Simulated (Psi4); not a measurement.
# SiNH4O (SMILES [O]N[SiH3]) at UBLYP/def2-SVPD

What is the vertical ionisation energy of SiNH4O at UBLYP/def2-SVPD? 

The results are computed with Psi4 1.11.

2 further runs of the same task are left out: 2 set aside as unsound or not needed.

**1. The system as given**

SiNH4O has 7 atoms, charge 0, and is taken as a doublet. SMILES: `[O]N[SiH3]`. The coordinates come from a GFN2-xTB relaxation.

Bond lengths: O1–N2 1.283 Å, N2–Si3 1.756 Å, N2–H4 1.022 Å, Si3–H5 1.462 Å, Si3–H6 1.460 Å, Si3–H7 1.460 Å. Angles: O1–N2–Si3 120.5°, O1–N2–H4 114.4°, Si3–N2–H4 125.1°, N2–Si3–H5 101.4°, N2–Si3–H6 107.6°, N2–Si3–H7 107.6°, H5–Si3–H6 113.9°, H5–Si3–H7 113.9°, H6–Si3–H7 111.5°.

**2. Energy and gradient at UBLYP/def2-SVPD**

Contents of h4nosi.xyz:

```xyz
7
H4NOSi
O     -0.319550    -1.681360     0.963970
N     -0.466220    -0.878510    -0.025620
Si     0.335030     0.684380    -0.030540
H     -1.070320    -1.232130    -0.770820
H     -0.101510     1.229980    -1.314450
H     -0.150000     1.433580     1.125080
H      1.772560     0.444060     0.052370
```

Contents of h4nosi.py:

```python
import psi4

psi4.set_memory('1600 MB')
psi4.set_num_threads(1)
psi4.core.set_output_file('psi4.out', False)

with open('h4nosi.xyz') as f:
    atoms = ''.join(f.readlines()[2:])
molecule = psi4.geometry('0 2\n' + atoms + 'symmetry c1')

options = {'reference': 'uks', 'puream': True, 'e_convergence': 1e-09, 'd_convergence': 1e-08, 'scf_type': 'pk', 'dft_radial_points': 99, 'dft_spherical_points': 590, 'maxiter': 200}
psi4.set_options(options)

e_tot, wfn = psi4.gradient("blyp/def2-SVPD", return_wfn=True)
psi4.oeprop(wfn, "LOWDIN_CHARGES", "DIPOLE", "MAYER_INDICES")
print('gradient / Eh bohr^-1')
print(e_tot.np.round(6))
print(f'energy = {wfn.energy():.10f} Eh')
for k, v in sorted(psi4.core.scalar_variables().items()):
    print(f'{k:45s} {v:18.10f}')
```

The run is started by

```sh
$ python h4nosi.py
```

psi4.out:

```text
[...]
  Running in c1 symmetry.
[...]
  Nuclear repulsion =  108.348355561687896
[...]
  Multiplicity = 2
[...]
  Nalpha       = 17
  Nbeta        = 16
[...]
    Number of basis functions: 99
[...]
   @UKS iter   1:  -421.40254157852115   -1.62375e-01   6.11584e-03 DIIS/ADIIS
[...]
   @UKS iter  13:  -421.58691432239334   -1.08002e-12   4.59484e-09 DIIS
[...]
   @S^2 Observed:                7.523646581E-01
[...]
    Orbital Energies [Eh]
    ---------------------
    Alpha Occupied:
       1A    -65.504441     2A    -18.811862     3A    -14.103916
       4A     -5.091288     5A     -3.515381     6A     -3.512519
       7A     -3.512027     8A     -0.995770     9A     -0.686849
      10A     -0.530754    11A     -0.445294    12A     -0.399257
      13A     -0.398898    14A     -0.331757    15A     -0.322939
      16A     -0.221778    17A     -0.180402
    Alpha Virtual:
      18A     -0.032326    19A      0.000796    20A      0.014558
      21A      0.022441    22A      0.029350    23A      0.056458
      24A      0.093690    25A      0.095288    26A      0.100701
[...]
  @UKS Final Energy:  -421.58691432239334
   => Energetics <=
    Nuclear Repulsion Energy =            108.3483555616878959
    One-Electron Energy =                -796.0108236392275103
    Two-Electron Energy =                 303.8818783521807063
    DFT Exchange-Correlation Energy =     -37.8063245970344042
    Empirical Dispersion Energy =           0.0000000000000000
    VV10 Nonlocal Energy =                  0.0000000000000000
    Total Energy =                       -421.5869143223933406
[...]
  -Total Gradient:
     Atom            X                  Y                   Z
    ------   -----------------  -----------------  -----------------
       1       -0.003640016119     0.015022987578    -0.020157636480
       2        0.007470809623     0.006705429168     0.007207339220
       3       -0.001777124645    -0.004732244392     0.000923068594
       4        0.006930915677     0.001733282334     0.010684554694
       5        0.001158384478    -0.009063922202     0.010421925610
       6        0.002717531728    -0.008834088787    -0.008871014856
       7       -0.012852659356    -0.000821973732    -0.000203143404
[...]
 Multipole Moments:
 ------------------------------------------------------------------------------------
     Multipole            Electronic (a.u.)      Nuclear  (a.u.)        Total (a.u.)
 ------------------------------------------------------------------------------------
 L = 1.  Multiply by 2.5417464519 to convert [e a0] to [Debye]
 Dipole X            :         -0.6169400            0.5399628           -0.0769772
 Dipole Y            :         -2.1157917            2.8726710            0.7568793
 Dipole Z            :          0.8307686           -1.6558487           -0.8250801
 Magnitude           :                                                    1.1222963
[...]
```

On the terminal:

```text
gradient / Eh bohr^-1
[[-0.00364   0.015023 -0.020158]
 [ 0.007471  0.006705  0.007207]
 [-0.001777 -0.004732  0.000923]
 [ 0.006931  0.001733  0.010685]
 [ 0.001158 -0.009064  0.010422]
 [ 0.002718 -0.008834 -0.008871]
 [-0.012853 -0.000822 -0.000203]]
energy = -421.5869143224 Eh
CURRENT ENERGY                                   -421.5869143224
CURRENT REFERENCE ENERGY                         -421.5869143224
DD SOLVATION ENERGY                                 0.0000000000
DFT FUNCTIONAL TOTAL ENERGY                      -421.5869143224
DFT TOTAL ENERGY                                 -421.5869143224
DFT VV10 ENERGY                                     0.0000000000
DFT XC ENERGY                                     -37.8063245970
GRID ELECTRONS ALPHA                               17.0000002712
GRID ELECTRONS BETA                                16.0000001519
GRID ELECTRONS TOTAL                               33.0000004231
NUCLEAR REPULSION ENERGY                          108.3483555617
ONE-ELECTRON ENERGY                              -796.0108236392
PCM POLARIZATION ENERGY                             0.0000000000
PE ENERGY                                           0.0000000000
SCF ITERATION ENERGY                             -421.5869143224
SCF ITERATIONS                                     13.0000000000
SCF TOTAL ENERGY                                 -421.5869143224
TWO-ELECTRON ENERGY                               303.8818783522
XC GRID RADIAL POINTS                              99.0000000000
XC GRID SPHERICAL POINTS                          590.0000000000
XC GRID TOTAL POINTS                           392399.0000000000
```

Run time: 31 s. Hardware: 1 thread of Intel Xeon Platinum 8488C (Sapphire Rapids), shared host; peak memory 0.74 GiB.

**3. The singlet cation at the same level**

Contents of input.in:

```
memory 1600 mb

molecule {
  1 1
  O     -0.60386198    -3.17730992     1.82163929
  N     -0.88102811    -1.66014330    -0.04841478
  Si     0.63311494     1.29329077    -0.05771224
  H     -2.02261167    -2.32838825    -1.45663869
  H     -0.19182610     2.32432534    -2.48395050
  H     -0.28345892     2.70907358     2.12609307
  H      3.34965294     0.83915178     0.09896496
  units au
  symmetry c1
}

set globals {
  puream true
  e_convergence 1e-09
  d_convergence 1e-08
  scf_type pk
  dft_radial_points 99
  dft_spherical_points 590
}

result, w = gradient("blyp/def2-SVPD", return_wfn=True)
```

The run is started by

```sh
$ psi4 input.in input.out -n 1
```

input.out:

```text
[...]
  Running in c1 symmetry.
[...]
  Nuclear repulsion =  108.348355582710155
[...]
  Multiplicity = 1
[...]
  Nalpha       = 16
  Nbeta        = 16
[...]
    Number of basis functions: 99
[...]
   @RKS iter   1:  -421.20682556982297    3.33415e-02   3.01473e-03 ADIIS/DIIS
[...]
   @RKS iter  11:  -421.26191647572091   -6.87805e-12   8.00393e-09 DIIS
[...]
    Orbital Energies [Eh]
    ---------------------
    Doubly Occupied:
       1A    -65.733675     2A    -19.158255     3A    -14.450292
       4A     -5.322963     5A     -3.748769     6A     -3.743064
       7A     -3.742451     8A     -1.312011     9A     -0.985994
      10A     -0.809456    11A     -0.732859    12A     -0.692991
      13A     -0.655991    14A     -0.549519    15A     -0.545334
      16A     -0.516802
[...]
  @RKS Final Energy:  -421.26191647572091
   => Energetics <=
    Nuclear Repulsion Energy =            108.3483555827101554
    One-Electron Energy =                -787.0165007361389371
    Two-Electron Energy =                 294.8462408616049402
    DFT Exchange-Correlation Energy =     -37.4400121838970463
    Empirical Dispersion Energy =           0.0000000000000000
    VV10 Nonlocal Energy =                  0.0000000000000000
    Total Energy =                       -421.2619164757209091
[...]
 Multipole Moments:
 ------------------------------------------------------------------------------------
     Multipole            Electronic (a.u.)      Nuclear  (a.u.)        Total (a.u.)
 ------------------------------------------------------------------------------------
 L = 1.  Multiply by 2.5417464519 to convert [e a0] to [Debye]
 Dipole X            :         -0.7768122            0.5399628           -0.2368494
 Dipole Y            :         -2.5089156            2.8726710            0.3637554
 Dipole Z            :          0.9101368           -1.6558487           -0.7457119
 Magnitude           :                                                    0.8628452
[...]
  -Total Gradient:
     Atom            X                  Y                   Z
    ------   -----------------  -----------------  -----------------
       1        0.011832635930    -0.039191868056     0.056662739719
       2       -0.003448880639     0.081084955709    -0.080142295986
       3       -0.021235784258    -0.056571016397     0.014251227628
       4        0.014849620758     0.010940098121     0.016305534199
       5        0.003071750427    -0.002518003310     0.007789386841
       6        0.007184640999    -0.001837073375    -0.012820686225
       7       -0.012245896138     0.008102690873    -0.002040644798
[...]
```

Run time: 20 s. Hardware: 1 thread of Intel Xeon Platinum 8488C (Sapphire Rapids), shared host; peak memory 0.75 GiB.

**4. Results**

At UBLYP/def2-SVPD:

| quantity | value |
| --- | --- |
| doublet SiNH4O: total energy | -421.58691 Eh |
| doublet SiNH4O: dipole moment | 2.85 D |
| doublet SiNH4O: HOMO energy (highest over α and β) | -4.91 eV |
| doublet SiNH4O: LUMO energy (lowest over α and β) | -3.38 eV |
| doublet SiNH4O: ⟨S²⟩ | 0.752 |
| doublet SiNH4O: largest force on an atom | 1.306 eV/Å |
| singlet cation: total energy | -421.26192 Eh |
| singlet cation: HOMO energy | -14.06 eV |
| singlet cation: LUMO energy | -12.69 eV |
| singlet cation: HOMO–LUMO gap | 1.37 eV |
| singlet cation: largest force on an atom | 5.865 eV/Å |
| vertical ionisation energy (to the singlet cation) | 8.844 eV |

**Reading.** Removing an electron at fixed nuclei costs 8.84 eV (853 kJ/mol). The largest force (doublet SiNH4O) is 1.31 eV/Å: the shape isn't a stationary point for this species at this level. Only the singlet of the ionised species was computed; a triplet could lie lower.
